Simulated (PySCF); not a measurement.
# CHP (methylidynephosphane): CCSD(T)/cc-pVTZ

Aim: the energy change on altering one bond length of CHP (methylidynephosphane) at CCSD(T)/cc-pVTZ, from 2 runs. 

The calculation is run with PySCF 2.14.0.

3 further runs of the same task are left out: 3 set aside as unsound or not needed.

### Step 1. The molecule

The species is CHP (3 atoms), meant as a singlet with charge 0. SMILES: `C#P`. The shape is that of a GFN2-xTB optimisation.

Bond lengths: C1–P2 1.547 Å, C1–H3 1.056 Å. Angles: P2–C1–H3 179.7°.

### Step 2. The energy at CCSD(T)/cc-pVTZ

job.py

```python
from pyscf import gto, cc

system = gto.Mole()
system.atom = '''
C     -0.137100     0.059840    -0.066440
P      1.149220    -0.512680     0.574210
H     -1.012120     0.452840    -0.507770
'''
system.max_memory = 1860
system.spin = 0
system.basis = 'cc-pvtz'
system.verbose = 3
system.build()

mf = system.RHF()
mf.conv_tol = 1e-10
mf.kernel()
if not mf.converged:
    mf = mf.newton().run(mf.mo_coeff, mf.mo_occ)

mycc = cc.CCSD(mf, frozen=6)
mycc.kernel()
e_t = mycc.ccsd_t()
energy = mycc.e_tot + e_t
print(f'total energy: {energy:.8f} hartree')
```

The run is started by

```sh
$ OMP_NUM_THREADS=1 python job.py
```

Standard output:

```text
converged SCF energy = -379.150021625174
E(CCSD) = -379.4635313215294  E_corr = -0.3135096963549384
CCSD(T) correction = -0.0201650923487954
total energy: -379.48369641 hartree
```

Wall time 7.2 s (1 thread of Arm Neoverse V1, shared host); peak memory 0.28 GiB.

### Step 3. The distorted shape

input.py

```python
from pyscf import gto, scf, cc

molecule = gto.M(
    atom='''
C     -2.203748     0.978619    -1.094091
P      2.171711    -0.968825     1.085100
H     -3.857296     1.721282    -1.928084
''',
    max_memory=1860,
    basis='cc-pvtz',
    unit='bohr',
    verbose=3,
)

mf = scf.RHF(molecule)
mf.conv_tol = 1e-10
mf.kernel()
if not mf.converged:
    mf = mf.newton().run(mf.mo_coeff, mf.mo_occ)

mycc = cc.CCSD(mf, frozen=6)
mycc.kernel()
e_t = mycc.ccsd_t()
etot = mycc.e_tot + e_t
print('E = %.10f Eh' % etot)
```

The run is started by

```sh
$ OMP_NUM_THREADS=1 python input.py
```

Standard output:

```text
converged SCF energy = -378.791351717852
E(CCSD) = -379.1540148832689  E_corr = -0.3626631654170601
CCSD(T) correction = -0.0833435061713974
E = -379.2373583894 Eh
```

Run time: 9.9 s. Hardware: 1 thread of Arm Neoverse V1, shared host; peak memory 0.27 GiB.

### Step 4. Summary of results

At CCSD(T)/cc-pVTZ, 6 core orbitals frozen:

```
                                                         quantity          value
                                        first shape: total energy  -379.48370 Eh
                first shape: dipole moment (Hartree–Fock density)         0.41 D
                 first shape: HOMO energy (Hartree–Fock orbitals)      -10.36 eV
                 first shape: LUMO energy (Hartree–Fock orbitals)        2.12 eV
               first shape: HOMO–LUMO gap (Hartree–Fock orbitals)       12.48 eV
         first shape: correlation energy (6 core orbitals frozen)     -333.7 mEh
                                      first shape: (T) correction     -20.17 mEh
                                       first shape: T1 diagnostic          0.017
                                    distorted shape: total energy  -379.23736 Eh
            distorted shape: dipole moment (Hartree–Fock density)         3.86 D
             distorted shape: HOMO energy (Hartree–Fock orbitals)       -7.31 eV
             distorted shape: LUMO energy (Hartree–Fock orbitals)       -1.37 eV
           distorted shape: HOMO–LUMO gap (Hartree–Fock orbitals)        5.94 eV
     distorted shape: correlation energy (6 core orbitals frozen)     -446.0 mEh
                                  distorted shape: (T) correction     -83.34 mEh
                                   distorted shape: T1 diagnostic          0.157
energy change with the C1–P2 bond stretched from 1.547 to 2.784 Å       6.703 eV
```

One bond (distorted shape) is far stretched, which a spin-restricted single reference describes badly; perturbation theory on it can break down and give far too much correlation. With the C1–P2 bond stretched from 1.547 to 2.784 Å the energy rises by 6.70 eV (647 kJ/mol). The first shape isn't relaxed at this level, so the change isn't measured from a minimum. A restricted reference can't describe the breaking bond well at this length. Mulliken charges (first shape) of the mean-field density run from -0.36 on C1 to +0.24 on H3; they depend strongly on the basis. The triples (first shape) make up 6.0 % of the correlation energy. The T1 diagnostic (distorted shape) of 0.157 is above the customary mark for such species, so a single reference may not serve. The triples (distorted shape) make up 18.7 % of the correlation energy.
